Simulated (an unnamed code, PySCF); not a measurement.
Molecule: isocyanic acid, CHNO, charge 0, multiplicity 1. 
Geometry from a B3LYP-D3(BJ)/def2-TZVP (unnamed code) optimisation:
```xyz
4

N     -1.1014     0.2807     0.2471
C      0.0427    -0.0239    -0.0008
O      1.1482    -0.1990    -0.3207
H     -1.7320    -0.2289     0.8408
```


Quantity: enthalpy of formation at 298 K (from the atomisation energy, B3LYP-D3(BJ)/def2-TZVP harmonic zero-point and thermal terms from PySCF, and the atoms' enthalpies of formation in the G2/97 table; no spin-orbit terms, and no core term in the frozen-core levels), in eV. Cores are frozen in the correlated levels unless marked. Open shells are spin-unrestricted. No spin-orbit coupling. No relativistic terms. The coupled-cluster limit lacks core correlation, which all-electron functionals hold. CBS marks a two-point X^-3 extrapolation of the correlation energy; Hartree-Fock from the larger set.

```tsv
level	program	enthalpy of formation at 298 K (eV)	minus last row
HF/STO-3G	unnamed code	9.15	10.30
HF/cc-pVDZ	unnamed code	6.45	7.60
PBE0-D3(BJ)/def2-TZVPD	unnamed code + dftd3	-1.47	-0.32
LC-wPBE-D4/def2-TZVPD	unnamed code + dftd4	-1.40	-0.25
wB97M-V/def2-TZVPD	unnamed code	-1.37	-0.22
wB97X/def2-TZVPD	unnamed code	-1.26	-0.11
B2GP-PLYP-D3(BJ)/def2-TZVPD	unnamed code + dftd3	-1.10	0.05
B2PLYP-D3(BJ)/def2-TZVPD	unnamed code + dftd3	-1.29	-0.14
MP2/cc-pVDZ	unnamed code	-0.10	1.05
SCS-MP2/6-31G*	unnamed code	0.24	1.39
CCSD/6-31G	unnamed code	3.46	4.61
CCSD/aug-cc-pVTZ	unnamed code	0.01	1.16
CCSD(T)/aug-cc-pVTZ	unnamed code	-0.58	0.57
CCSD(T) with core electrons/cc-pwCVTZ	unnamed code	-0.60	0.55
CCSD(T)/CBS(cc-pVTZ,cc-pVQZ)	unnamed code	-1.15	0.00
```
